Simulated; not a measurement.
Relaxations of different proposals for one formula. BH3. Multiplicity 1 throughout.

Calculation: frozen-core CCSD(T)/def2-TZVP, restricted.

```json
[
 {"": "A", "start": "pyramidal, angles summing to 284°", "first stationary point": "minimum", "final structure": "same bonds, trigonal planar", "point group": "D3h", "ΔE (kcal/mol)": "0.0"},
 {"": "B", "start": "T-shaped", "first stationary point": "minimum", "final structure": "same bonds, trigonal planar", "point group": "D3h", "ΔE (kcal/mol)": "0.0"},
 {"": "C", "start": "trigonal planar", "first stationary point": "minimum", "final structure": "same bonds, trigonal planar", "point group": "D3h", "ΔE (kcal/mol)": "0.0"}
]
```

ΔE is the electronic energy of the final structure above the lowest one found. Bonds are judged by distance (1.2 times the sum of covalent radii, 1.32 for bridging hydrogen, 1.5 where pieces are held stiffly; atoms across a flat four-ring of two O, N, S or halogen bridges, and doubly bridged s-block atoms, are not joined). These are local relaxations, not a global search.
